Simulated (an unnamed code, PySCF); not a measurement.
Gas-phase reaction (SMILES): NC=O -> [NH2] (NH2) + [CH]=O; the C-N bond at the site shown breaks (other sites are not compared here).

Structures are relaxed separately at B3LYP-D3(BJ)/def2-TZVP in the unnamed code, one conformer each, not searched for the lowest. Correlated levels leave the core frozen unless marked. UHF or UKS for open shells. No spin-orbit coupling. Non-relativistic. CBS marks a two-point X^-3 extrapolation of the correlation energy; Hartree-Fock from the larger set. The bracket is a focal-point correction in the basis named. Thermal terms are rigid-rotor harmonic-oscillator values from B3LYP-D3(BJ) frequencies (PySCF) at 298.15 K and 1 atm. 1 Eh = 627.5095 kcal/mol. Electronic entropy comes from spin alone.

```tsv
species	E, RI-MP2/CBS(aug-cc-pVTZ,aug-cc-pVQZ)+[CCSD(T)-MP2]/aug-cc-pVTZ (unnamed code) (Eh)	E, wB97X-V/def2-TZVPD (unnamed code) (Eh)	H - E (Eh)	G - E (Eh)
NC=O	-169.73284	-169.91157	0.04995	0.02077
[NH2] (NH2)	-55.82323	-55.88029	0.02268	0.00058
[CH]=O	-113.74046	-113.86123	0.01675	-0.00871
```

### Question
Work out ΔE and ΔH, ΔG, ΔS and the equilibrium constant at 298.15 K at the first level, then ΔH at the second.

### Answer

1. ΔE = [(-55.82323) + (-113.74046)] - [(-169.73284)] = 0.16915 Eh = 106.1 kcal/mol at RI-MP2/CBS(aug-cc-pVTZ,aug-cc-pVQZ)+[CCSD(T)-MP2]/aug-cc-pVTZ.
2. The terms H - E add up to -0.01052 Eh, so ΔH = (0.16915 + (-0.01052))×627.5095 = 99.5 kcal/mol.
3. The terms G - E add up to -0.02890 Eh, so ΔG = 88.0 kcal/mol, and ΔS = (-0.01052 - (-0.02890))×627509.5/298.15 = 38.7 cal/(mol K).
4. log10 K = -ΔG/(RT ln 10) = -64.5, with RT ln 10 = 1.3642 kcal/mol.
5. With ΔH and ΔS taken as constant, ΔG changes sign near ΔH/ΔS = 2570 K, a rough figure that leaves out heat capacities.
6. At wB97X-V/def2-TZVPD the same steps give ΔE = 106.7 and ΔH = 100.1 kcal/mol, a shift of +0.6 from the first level.
7. Tabulated enthalpies of formation (NC=O -46.3 kcal/mol, CRC Handbook; [NH2] (NH2) 45.1 kcal/mol, G2/97 table; [CH]=O 10.0 kcal/mol, G2/97 table) give ΔH = 101.4, so the errors are -1.9 and -1.3 kcal/mol; the tables hold anharmonic motion, scalar relativity, spin-orbit effects, and any other conformers, which both levels lack, and core correlation, which the frozen-core level lacks. G2/97 and CRC values are older and not checked against later work.
